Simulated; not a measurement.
# FO (charge -1): active-space calculation, by script

Aim: an active-space calculation, for FO (charge -1), run from a script.

Computed with an electronic-structure code, driven from Python. Level of theory: SC-NEVPT2/cc-pVDZ.

### 1 Starting point

Bond lengths: O1–F2 1.315 Å.

Input file fo.xyz:

```xyz
2

O     0.00000    0.00000    0.00000
F     0.00000    0.00000    1.31500
```

### 2 Script

cas.py reads:

```python
"""Static correlation in FO(-): natural occupations of an active space."""

import dft

system = dft.Crystal.molecule_from_extxyz("fo.xyz")

model = (
    system.calculation()
    .basis(gaussian="cc-pVDZ")
    .charge(-1)
    .correlation(active_electrons=4, active_orbitals=5)
)
for method in ["sc_nevpt2"]:
    report = (model if method is None else model.correlation(method)).run(threads=1).report
    space = report["configurations"]
    state = space["states"][0]
    print(method or "casscf", f"total {report['free_energy_ev'] / 27.211386246:.6f} Ha, active-space state {state['energy']['hartree']:.6f} Ha, mean field {report['reference_energy_ev'] / 27.211386246:.6f} Ha")
    print("  determinants", state["n_determinants"], " natural occupations", [round(n, 3) for n in space["natural_occupations"]])
print("effectively unpaired electrons, sum of min(n, 2 - n):", round(sum(min(n, 2 - n) for n in space["natural_occupations"]), 3))
```

### 3 The input behind the calls

The package turns the script's settings into the engine's input:

```yaml
crystal:
  periodic: [false, false, false]
  atoms:
    - { symbol: O, position_ang: [0.0, 0.0, 0.0] }
    - { symbol: F, position_ang: [0.0, 0.0, 1.315] }
basis:
  gaussian:
    orbitals: cc-pVDZ
total_charge: -1.0
correlation:
  method: sc_nevpt2
  active_space:
    window:
      electrons: 4
      orbitals: 5
```

### 4 Running it

On the command line:

```sh
$ python cas.py
```

What it wrote:

```text
sc_nevpt2 total -174.471113 Ha, active-space state -174.184657 Ha, mean field -174.120578 Ha
  determinants 52  natural occupations [1.987, 1.962, 0.038, 0.011, 0.001]
effectively unpaired electrons, sum of min(n, 2 - n): 0.101
```

It took 1.3 s on 1 thread of Arm Neoverse V1, shared host; peak memory 0.13 GiB.

### 5 Size and end state of the run

From the engine's report, whether the script printed it or not:

| item | value |
| --- | --- |
| SCF cycles in all | 12 |
| orbitals | 28 |
| total energy (eV) | -4747.60086 |

### 6 What came out

| quantity | value |
| --- | --- |
| total energy | -4747.6009 eV |
| natural occupations | 1.987, 1.962, 0.038, 0.011 |

The natural occupations stay near whole numbers, so one determinant describes the state well. Notes:
- The geometry is a force-field or estimated start, not a minimum of this method, and the basis set is short of its limit. The active space starts as a window about the frontier orbitals and is then optimised, not chosen by chemistry.
- The spin state was assumed, and another may lie lower.
- Anions want diffuse functions, which this basis lacks.
